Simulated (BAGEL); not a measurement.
# CClF3 (SMILES FC(F)(F)Cl) at CASCI(10 orbitals)/cc-pVTZ-DK (DKH2, density fitting with svp-jkfit, Cartesian functions, 5 roots)

What is the energy difference between two shapes of CClF3 at CASCI(10 orbitals)/cc-pVTZ-DK (DKH2, density fitting with svp-jkfit, Cartesian functions, 5 roots)? 

The results are computed with BAGEL 1.2.2.

### Step 1. The structure to begin with

CClF3 has 5 atoms, charge 0, and is taken as a singlet. As SMILES, `FC(F)(F)Cl`. The shape is that of a PBE0-D4/def2-TZVP optimisation.

Bond lengths: F1–C2 1.322 Å, C2–F3 1.322 Å, C2–F4 1.322 Å, C2–Cl5 1.756 Å. Angles: F1–C2–F3 108.7°, F1–C2–F4 108.7°, F1–C2–Cl5 110.2°, F3–C2–F4 108.7°, F3–C2–Cl5 110.2°, F4–C2–Cl5 110.2°.

### Step 2. The energy at CASCI(10 orbitals)/cc-pVTZ-DK (DKH2, density fitting with svp-jkfit, Cartesian functions, 5 roots)

Input file calc.json:

```json
{ "bagel": [

{
  "title": "molecule",
  "basis": "cc-pvtz-dk.json",
  "df_basis": "svp-jkfit",
  "angstrom": true,
  "cartesian": true,
  "dkh": true,
  "finite_nucleus": true,
  "geometry": [
    { "atom": "F", "xyz": [    0.213700,    0.019100,    1.326100 ] },
    { "atom": "C", "xyz": [   -0.002200,   -0.082500,    0.026100 ] },
    { "atom": "F", "xyz": [   -1.249600,   -0.474600,   -0.167100 ] },
    { "atom": "F", "xyz": [    0.811700,   -0.999000,   -0.468500 ] },
    { "atom": "Cl", "xyz": [    0.276300,    1.463300,   -0.758000 ] }
  ]
},
{ "title": "hf" },
{ "title": "fci", "nstate": 5, "ncore": 22, "norb": 10 }

]}
```

The basis set cc-pVTZ-DK is read from a file made from the Basis Set Exchange's data (not shown).

Launch:

```bash
$ BAGEL_NUM_THREADS=1 BAGEL calc.json > calc.out
```

What it wrote:

```text
* using 1 threads per process

  ===============================================================
  ===============================================================

  Cartesian basis functions are used
  *** Geometry ***

  { "atom" : "F", "xyz" : [      0.403834,      0.036094,      2.505966 ] },
  { "atom" : "C", "xyz" : [     -0.004157,     -0.155902,      0.049322 ] },
  { "atom" : "F", "xyz" : [     -2.361402,     -0.896864,     -0.315773 ] },
  { "atom" : "F", "xyz" : [      1.533891,     -1.887836,     -0.885337 ] },
  { "atom" : "Cl", "xyz" : [      0.522131,      2.765236,     -1.432412 ] },

  Number of auxiliary basis functions:      523

  Since a DF basis is specified, we compute 2- and 3-index integrals:
    o Being stored without compression. Storage requirement is 0.134 GB

  Number of basis functions:      179
  Number of electrons      :       50

[... 15 lines left out ...]
    * SCF iteration converged.
[... 1 line left out ...]
    * Permanent dipole moment:
[... 39 lines left out ...]
     * ci vector, state   0, <S^2> = 0.0000
[... 3 lines left out ...]
     * ci vector, state   1, <S^2> = -0.0000
[... 7 lines left out ...]
     * ci vector, state   2, <S^2> = 0.0000
[... 7 lines left out ...]
     * ci vector, state   3, <S^2> = -0.0000
       b22a......     0.5680316727
       a22b......     0.5680316727
       22a..b....     0.2751291448
       22b..a....     0.2751291448
       2a2...b...     0.2749832090
       2b2...a...     0.2749832090
       2a2..b....     0.0739608677
       2b2..a....     0.0739608677
       22a...b...    -0.0738817026
       22b...a...    -0.0738817026

     * ci vector, state   4, <S^2> = 0.0000
       2b2..a....    -0.4636373826
       2a2..b....    -0.4636373809
       22a...b...    -0.4532623655
       22b...a...    -0.4532623645
       22a..b....     0.1089773384
       22b..a....     0.1089773334
       2a2.b.....     0.1088043397
       2b2.a.....     0.1088043367
       2b2...a...    -0.1061414988
       2a2...b...    -0.1061414934
       2b2.....a.    -0.0985043940
       2a2.....b.    -0.0985043936
       22a......b    -0.0963245754
       22b......a    -0.0963245751
       ab2b.a....     0.0570920927
       ba2a.b....     0.0570920924
       b2aa..b...     0.0558099353
       a2bb..a...     0.0558099351

    * METHOD: FCI                                  0.94

  ===============================================================
```

Wall time 5.4 s (1 thread of Arm Neoverse V1, shared host); peak memory 0.26 GiB.

The roots found:

```tsv
excited state	energy (eV)
1	9.538
2	9.538
3	13.437
4	14.099
```

### Step 3. The distorted shape, same level

Input file input.json:

```json
{ "bagel": [

{
  "title": "molecule",
  "basis": "cc-pvtz-dk.json",
  "df_basis": "svp-jkfit",
  "angstrom": true,
  "cartesian": true,
  "dkh": true,
  "finite_nucleus": true,
  "geometry": [
    { "atom": "F", "xyz": [    0.173160,   -0.070514,    1.426419 ] },
    { "atom": "C", "xyz": [   -0.149423,   -0.152160,    0.068818 ] },
    { "atom": "F", "xyz": [   -1.423177,   -0.389262,   -0.123982 ] },
    { "atom": "F", "xyz": [    0.790379,   -1.081073,   -0.446656 ] },
    { "atom": "Cl", "xyz": [    0.250994,    1.349605,   -0.843894 ] }
  ]
},
{
  "title": "hf",
  "charge": 0
},
{
  "title": "fci",
  "nstate": 5,
  "charge": 0,
  "ncore": 22,
  "norb": 10
}

]}
```

The basis set cc-pVTZ-DK is read from a file made from the Basis Set Exchange's data (not shown).

Launch:

```bash
$ BAGEL_NUM_THREADS=1 BAGEL input.json > input.out
```

What it wrote:

```text
* using 1 threads per process

  ===============================================================
  ===============================================================

  Cartesian basis functions are used
  *** Geometry ***

  { "atom" : "F", "xyz" : [      0.327225,     -0.133252,      2.695541 ] },
  { "atom" : "C", "xyz" : [     -0.282369,     -0.287541,      0.130047 ] },
  { "atom" : "F", "xyz" : [     -2.689415,     -0.735599,     -0.234292 ] },
  { "atom" : "F", "xyz" : [      1.493600,     -2.042932,     -0.844058 ] },
  { "atom" : "Cl", "xyz" : [      0.474310,      2.550384,     -1.594729 ] },

  Number of auxiliary basis functions:      523

  Since a DF basis is specified, we compute 2- and 3-index integrals:
    o Being stored without compression. Storage requirement is 0.134 GB

  Number of basis functions:      179
  Number of electrons      :       50

[... 15 lines left out ...]
    * SCF iteration converged.
[... 1 line left out ...]
    * Permanent dipole moment:
[... 39 lines left out ...]
     * ci vector, state   0, <S^2> = -0.0000
[... 3 lines left out ...]
     * ci vector, state   1, <S^2> = -0.0000
[... 9 lines left out ...]
     * ci vector, state   2, <S^2> = -0.0000
[... 9 lines left out ...]
     * ci vector, state   3, <S^2> = -0.0000
[... 13 lines left out ...]
     * ci vector, state   4, <S^2> = -0.0000
       2b2.a.....    -0.3653732098
       2a2.b.....    -0.3653732098
       22a.b.....     0.3569611742
       22b.a.....     0.3569611742
       2b2..a....    -0.3195070314
       2a2..b....    -0.3195070314
       22a..b....     0.2891434852
       22b..a....     0.2891434852
       a22b......    -0.1075161977
       b22a......    -0.1075161977
       ba2ab.....    -0.0666465874
       ab2ba.....    -0.0666465874
       22a......b    -0.0664306438
       22b......a    -0.0664306438
       b2aab.....     0.0636997904
       a2bba.....     0.0636997904
       2b2......a     0.0586946493
       2a2......b     0.0586946493
       ab2b.a....    -0.0554394614
       ba2a.b....    -0.0554394614
       aa2bb.....     0.0547540376
       bb2aa.....     0.0547540376
       a2abb.....    -0.0533060163
       b2baa.....    -0.0533060163

    * METHOD: FCI                                  0.75

  ===============================================================
```

Wall time 6 s (1 thread of Arm Neoverse V1, shared host); peak memory 0.26 GiB.

The roots found:

```tsv
excited state	energy (eV)
1	8.711
2	8.797
3	12.347
4	12.483
```

### Step 4. Outcome

At CASCI(10 orbitals)/cc-pVTZ-DK (DKH2, density fitting with svp-jkfit, Cartesian functions, 5 roots), 22 inactive orbitals:

| quantity | value |
| --- | --- |
| first shape: energy of the lowest of 5 roots | -794.02962 Eh |
| first shape: lowest excitation energy | 9.54 eV |
| distorted shape: energy of the lowest of 5 roots | -794.00308 Eh |
| distorted shape: lowest excitation energy | 8.71 eV |
| energy change with the atoms displaced | 0.722 eV |

**Reading.** With the atoms displaced the energy rises by 0.72 eV (69.7 kJ/mol). The first shape isn't relaxed at this level, so the change isn't measured from a minimum. The basis has no diffuse functions, so Rydberg states are missing or pushed up, and the true lowest state may lie lower.
